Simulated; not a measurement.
Compare A (`CC(=S)C(C)F`) with its isomer B (`C=CCC(F)S`).

Computed with an electronic-structure code on PBE0-D4/def2-TZVP structures; ΔE is electronic, products minus reactants. CCSD(T)/CBS adds triple-zeta CCSD(T) − MP2 to the extrapolated MP2 energy (def2 sets, frozen cores). Functionals use def2-TZVPP. B3LYP here is the variant with VWN-RPA as its local correlation; programs differ in this. One conformer a species, not always the lowest.

(1) Which isomer does CCSD(T)/CBS put lower? Give the gap. (Estimate.)

(2) Give E(B) − E(A) in kJ/mol with B2PLYP, ωB97M-V, B3LYP, PBE0-D4, HF/def2-TZVPP, r2SCAN-D4, CCSD(T)/def2-TZVPP. (An estimate is asked.)

Largest T1 diagnostic: 0.014.

Results:

(1) Computed: A, by 36.2 kJ/mol.

(2) The calculation gave: B2PLYP 39.8, ωB97M-V 35.2, B3LYP 36.6, PBE0-D4 37.7, HF/def2-TZVPP 30.7, r2SCAN-D4 42.0, CCSD(T)/def2-TZVPP 37.2. None reverses the order clearly.

In def2-TZVPP, CCSD(T) changes the Hartree–Fock value by +6.5 kJ/mol (the triples alone add +3.2 kJ/mol) and MP2 changes it by +11.6 kJ/mol.

Wall-clock times of runs on species here (13 atoms): PBE0-D4/def2-TZVPP single point (2 runs), 2.1 to 2.7 s each; PBE0-D4/def2-TZVP relaxation (2 runs), 12 to 20 s each. They ran on one NVIDIA H100 GPU, with 2 threads of AMD EPYC 7R13. The hosts and some GPUs were shared with other jobs. The program was a development build.
